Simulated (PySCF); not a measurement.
Input file for PySCF: R-MP2/6-31G* on LiH, 2S+1 = 1, a spin state set in the input, which need not be the lowest, a point of a bond scan (R = 1.606 Å).

```python
from pyscf import gto, scf, dft, mp
from pyscf.data.elements import chemcore

mol = gto.M(
    atom='''
    H     0.00000000    0.00000000    0.00000000
    Li    0.00000000    0.00000000    1.60567000
    ''',
    basis='6-31g*',
    cart=True,
    charge=0, spin=0, verbose=3, max_memory=1800)
mf = scf.RHF(mol)
mf.conv_tol = 1e-8
mf.max_cycle = 100
mf.kernel()
if not mf.converged:
    mf = mf.newton().run(mf.mo_coeff, mf.mo_occ)
pt = mp.MP2(mf, frozen=chemcore(mol)).run()
```

It printed:

```
converged SCF energy = -7.98075777109483
E(RMP2) = -7.99637329512632  E_corr = -0.0156155240314877
E(SCS-RMP2) = -7.99945009106589  E_corr = -0.018692319971063
```

Self-consistency was reached.

Cost: roughly 0.19 core-seconds.
